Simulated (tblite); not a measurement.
Compound: C4H10N (doublet state).
Geometry (GFN2-xTB, Å), atoms numbered from 1 in this order:
```
atom  x, y, z in Å
C1     2.176   -0.025   -0.244
N2     0.913   -0.586   -0.376
C3    -0.191   -0.022    0.370
C4    -0.646    1.327   -0.201
C5    -1.343   -1.024    0.385
H6     2.459    0.268    0.750
H7     2.934   -0.414   -0.897
H8     0.669   -0.810   -1.333
H9     0.169    0.133    1.394
H10   -1.425    1.762    0.420
H11   -1.036    1.199   -1.210
H12    0.197    2.014   -0.240
H13   -1.720   -1.180   -0.624
H14   -2.155   -0.655    1.004
H15   -1.006   -1.979    0.780
```

Calculated harmonic vibrations of the isolated species, GFN2-xTB (tblite), most abundant isotopes, no scaling. Against measured fundamentals such values can be off by several per cent, at times by over 20. One conformer, not necessarily the lowest. Open shells enter through the occupations alone, without spin polarisation, and single modes of such species can be off by tens of per cent.

Harmonic wavenumbers (cm⁻¹): 94.4, 192.7, 219.7, 243.9, 304.9, 341.6, 435.3, 493.5, 590.8, 695.9, 861.9, 937.0, 950.1, 970.2, 1025.0, 1128.9, 1165.8, 1203.4, 1284.0, 1290.8, 1305.5, 1380.2, 1394.3, 1410.4, 1457.4, 1488.3, 1491.6, 1496.9, 1502.7, 2926.8, 3021.5, 3027.4, 3037.7, 3040.0, 3044.6, 3049.1, 3102.5, 3148.6, 3385.5.

A = 7699, B = 3733, C = 2832 MHz; mass 72.081 u (most abundant isotopes); point group C1, symmetry number 1; spin multiplicity 2.

Task: Zero-point energy?

Result: Half the sum of the wavenumbers: 29070 cm⁻¹ = 83.12 kcal/mol.

Task: Entropy at 350 K, 1 bar (ideal gas, RRHO, classical rotation)?

Result: Translation 39.56, rotation 26.26, vibration 18.69, spin (R ln 2) 1.38: S = 85.9 cal/(mol K).

Task: And Cp and H(350 K) − H(0)?

Result: Cp = 30.84 cal/(mol K), of which vibrations give 22.89 (their classical limit is 39 R = 77.5); H(350 K) − H(0) = 6.56 kcal/mol without the zero-point energy, 3.78 from vibrations.

Task: Which modes carry the vibrational entropy at 350 K?

Result: 94.4 cm⁻¹: 3.88; 192.7 cm⁻¹: 2.50; 219.7 cm⁻¹: 2.26; 243.9 cm⁻¹: 2.06; 304.9 cm⁻¹: 1.66; 341.6 cm⁻¹: 1.47 cal/(mol K); the other 33 give 4.86 together.

Task: What must be added to the electronic energy to get the Gibbs energy at 350 K and 1 bar?

Result: ZPE + [H(350 K) − H(0)] − T·S = 83.12 + 6.56 − 30.06 = 59.62 kcal/mol.

Task: How do the functions run with temperature in this model?

Result: 
```tsv
T (K)	S (cal/(mol K))	Cp (cal/(mol K))	H − H(0) (kcal/mol)	G − H(0) (kcal/mol)	ln q(vib)
150	66.4	17.3	1.77	-8.19	1.04
250	76.8	23.9	3.83	-15.36	2.45
298.15	81.3	27.2	5.06	-19.17	3.18
400	90.2	34.3	8.19	-27.91	4.76
600	106.5	46.0	16.28	-47.61	7.95
900	127.6	58.0	32.01	-82.81	12.71
```

q(vib) and H(0) count from the zero-point level.

Task: Blend soft modes into free rotors: weight 1/[1 + (100 cm⁻¹/ν̃)⁴] for the oscillator and the rest for a rotor with moment μB/(μ + B), μ = h/(8π²ν), B = 10⁻⁴⁴ kg m². What vibrational entropy results?

Result: 18.24 cal/(mol K) in place of 18.69, which changes −T·S at 350 K by +0.16 kcal/mol.

Hindered rotation and anharmonicity are outside this model. Other conformers, if any are populated, would add a mixing term that is left out. The structure is chiral; the term R ln 2 for an equal mix with its mirror image is left out.

Timing: the GFN2-xTB harmonic vibrations run behind this (15 atoms in its input) took 0.3 s of wall time on one thread of Arm Neoverse V1. The host was shared with other jobs, which can slow a run.
